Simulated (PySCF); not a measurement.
# UHF/ccECP-cc-pVDZ (density fitting with def2-universal-jkfit, core potential) run of CH3B (SMILES B[CH])

Aim: the vertical ionisation energy of CH3B at UHF/ccECP-cc-pVDZ (density fitting with def2-universal-jkfit, core potential), from 2 runs. Input form: a Python script.

The calculation is run with PySCF 2.14.0.

2 further runs of the same task are left out: 2 set aside as unsound or not needed.

## 1. Starting point

CH3B has 5 atoms, charge 0, and is taken as a triplet. SMILES: `B[CH]`. The coordinates come from a GFN2-xTB relaxation.

Bond lengths: B1–C2 1.463 Å, B1–H3 1.182 Å, B1–H4 1.174 Å, C2–H5 1.068 Å. Angles: B1–C2–H5 150.8°, C2–B1–H3 120.4°, C2–B1–H4 121.9°, H3–B1–H4 117.7°.

## 2. The energy at UHF/ccECP-cc-pVDZ (density fitting with def2-universal-jkfit, core potential)

File calc.py:

```python
from pyscf import gto, scf

molecule = gto.Mole()
molecule.atom = '''
B   -0.352450  -0.401400  -0.071360
C    0.507540   0.779550  -0.141970
H   -0.308550  -1.118250   0.866820
H   -1.104620  -0.672740  -0.931370
H    1.258080   1.412850   0.277880
'''
molecule.symmetry = True
molecule.spin = 2
molecule.basis = 'ccecp-cc-pvdz'
molecule.verbose = 4
molecule.max_memory = 1860
molecule.ecp = 'ccecp'
molecule.build()

hf = scf.UHF(molecule)
hf = hf.density_fit(auxbasis='def2-universal-jkfit')
hf.kernel()

e_tot = hf.e_tot
print('Final energy', e_tot)
```

Command:

```sh
$ OMP_NUM_THREADS=1 python calc.py
```

The program printed:

```text
PySCF version 2.14.0

[INPUT] num. atoms = 5
[INPUT] num. electrons = 10
[INPUT] charge = 0
[INPUT] spin (= nelec alpha-beta = 2S) = 2
[INPUT] symmetry True subgroup None
[INPUT] Mole.unit = angstrom
[INPUT] Symbol           X                Y                Z      unit          X                Y                Z       unit  Magmom
[INPUT]  1 B     -0.352450000000  -0.401400000000  -0.071360000000 AA   -0.666033972603  -0.758536066400  -0.134850856249 Bohr   0.0
[INPUT]  2 C      0.507540000000   0.779550000000  -0.141970000000 AA    0.959111597262   1.473136000405  -0.268284417905 Bohr   0.0
[INPUT]  3 H     -0.308550000000  -1.118250000000   0.866820000000 AA   -0.583074995735  -2.113186238795   1.638052399295 Bohr   0.0
[INPUT]  4 H     -1.104620000000  -0.672740000000  -0.931370000000 AA   -2.087429271717  -1.271294353040  -1.760034220636 Bohr   0.0
[INPUT]  5 H      1.258080000000   1.412850000000   0.277880000000 AA    2.377426642793   2.669899555092   0.525117095494 Bohr   0.0

nuclear repulsion = 12.0978574220529
point group symmetry = C1
symmetry origin: [0. 0. 0.]
symmetry axis x: [1. 0. 0.]
symmetry axis y: [0. 1. 0.]
symmetry axis z: [0. 0. 1.]
num. orbitals of irrep A = 41
number of shells = 19
number of NR pGTOs = 126
number of NR cGTOs = 41
basis = ccecp-cc-pvdz
ecp = ccecp

******** <class 'pyscf.df.df_jk.DFUHF'> ********
method = DFUHF
initial guess = minao
damping factor = 0
level_shift factor = 0
DIIS = <class 'pyscf.scf.diis.CDIIS'>
diis_start_cycle = 1
diis_space = 8
diis_damp = 0
SCF conv_tol = 1e-09
SCF conv_tol_grad = None
SCF max_cycles = 50
direct_scf = False
number electrons alpha = 6  beta = 4
Set gradient conv threshold to 3.16228e-05
******** <class 'pyscf.df.df.DF'> ********
auxbasis = def2-universal-jkfit
init E= -9.47967172400907
[... the frontier-level lines of each cycle are left out ...]


cycle= 1 E= -9.7957095320325  delta_E= -0.316  |g|= 0.183  |ddm|= 2.48
cycle= 2 E= -9.83301429863023  delta_E= -0.0373  |g|= 0.0676  |ddm|= 0.467
cycle= 3 E= -9.84056513086126  delta_E= -0.00755  |g|= 0.0281  |ddm|= 0.189
cycle= 4 E= -9.84231944517555  delta_E= -0.00175  |g|= 0.014  |ddm|= 0.0907
cycle= 5 E= -9.84280412718227  delta_E= -0.000485  |g|= 0.00439  |ddm|= 0.0606
cycle= 6 E= -9.84285471480183  delta_E= -5.06e-05  |g|= 0.00106  |ddm|= 0.0225
cycle= 7 E= -9.84285729754339  delta_E= -2.58e-06  |g|= 0.000305  |ddm|= 0.00503
cycle= 8 E= -9.84285749082889  delta_E= -1.93e-07  |g|= 0.000107  |ddm|= 0.00145
cycle= 9 E= -9.84285751325481  delta_E= -2.24e-08  |g|= 2.69e-05  |ddm|= 0.000566
cycle= 10 E= -9.84285751469805  delta_E= -1.44e-09  |g|= 9.32e-06  |ddm|= 0.000124
cycle= 11 E= -9.84285751489093  delta_E= -1.93e-10  |g|= 3.01e-06  |ddm|= 4.78e-05
Extra cycle  E= -9.84285751490403  delta_E= -1.31e-11  |g|= 1.77e-06  |ddm|= 9.32e-06
converged SCF energy = -9.84285751490403  <S^2> = 2.0167637  2S+1 = 3.0111551
Final energy -9.84285751490403
```

It took 0.97 s on 1 thread of Arm Neoverse V1, shared host; peak memory 0.12 GiB.

## 3. The doublet cation at the same level

File job.py:

```python
from pyscf import gto

molecule = gto.M(
    atom='''
B       -0.352450      -0.401400      -0.071360
C        0.507540       0.779550      -0.141970
H       -0.308550      -1.118250       0.866820
H       -1.104620      -0.672740      -0.931370
H        1.258080       1.412850       0.277880
''',
    charge=1,
    spin=1,
    verbose=4,
    symmetry=True,
    basis='ccecp-cc-pvdz',
    ecp={'B': 'ccecp', 'C': 'ccecp', 'H': 'ccecp'},
    max_memory=1860,
)

mf = molecule.UHF()
mf = mf.density_fit(auxbasis='def2-universal-jkfit')
mf.kernel()
if not mf.converged:
    mf = mf.newton().run(mf.mo_coeff, mf.mo_occ)

energy = mf.e_tot
print(f'total energy: {energy:.8f} hartree')
```

Command:

```sh
$ OMP_NUM_THREADS=1 python job.py
```

The program printed:

```text
PySCF version 2.14.0

[INPUT] num. atoms = 5
[INPUT] num. electrons = 9
[INPUT] charge = 1
[INPUT] spin (= nelec alpha-beta = 2S) = 1
[INPUT] symmetry True subgroup None
[INPUT] Mole.unit = angstrom
[INPUT] Symbol           X                Y                Z      unit          X                Y                Z       unit  Magmom
[INPUT]  1 B     -0.352450000000  -0.401400000000  -0.071360000000 AA   -0.666033972603  -0.758536066400  -0.134850856249 Bohr   0.0
[INPUT]  2 C      0.507540000000   0.779550000000  -0.141970000000 AA    0.959111597262   1.473136000405  -0.268284417905 Bohr   0.0
[INPUT]  3 H     -0.308550000000  -1.118250000000   0.866820000000 AA   -0.583074995735  -2.113186238795   1.638052399295 Bohr   0.0
[INPUT]  4 H     -1.104620000000  -0.672740000000  -0.931370000000 AA   -2.087429271717  -1.271294353040  -1.760034220636 Bohr   0.0
[INPUT]  5 H      1.258080000000   1.412850000000   0.277880000000 AA    2.377426642793   2.669899555092   0.525117095494 Bohr   0.0

nuclear repulsion = 12.0978574220529
point group symmetry = C1
symmetry origin: [0. 0. 0.]
symmetry axis x: [1. 0. 0.]
symmetry axis y: [0. 1. 0.]
symmetry axis z: [0. 0. 1.]
num. orbitals of irrep A = 41
number of shells = 19
number of NR pGTOs = 126
number of NR cGTOs = 41
basis = ccecp-cc-pvdz
ecp = {'B': 'ccecp', 'C': 'ccecp', 'H': 'ccecp'}

[... 74 lines left out ...]
converged SCF energy = -9.50120410247525  <S^2> = 0.7664205  2S+1 = 2.0163536
total energy: -9.50120410 hartree
```

Wall time 1.2 s (1 thread of Arm Neoverse V1, shared host); peak memory 0.12 GiB.

## 4. Outcome

Level: UHF/ccECP-cc-pVDZ (density fitting with def2-universal-jkfit, core potential).

| quantity | value |
| --- | --- |
| triplet CH3B: total energy | -9.84286 Eh |
| triplet CH3B: dipole moment | 0.92 D |
| triplet CH3B: HOMO energy (highest over α and β) | -10.52 eV |
| triplet CH3B: LUMO energy (lowest over α and β) | 0.93 eV |
| triplet CH3B: ⟨S²⟩ | 2.017 |
| doublet cation: total energy | -9.50120 Eh |
| doublet cation: HOMO energy (highest over α and β) | -20.74 eV |
| doublet cation: LUMO energy (lowest over α and β) | -7.96 eV |
| doublet cation: ⟨S²⟩ | 0.766 |
| vertical ionisation energy (to the doublet cation) | 9.297 eV |

Removing an electron at fixed nuclei costs 9.30 eV (214 kcal/mol).
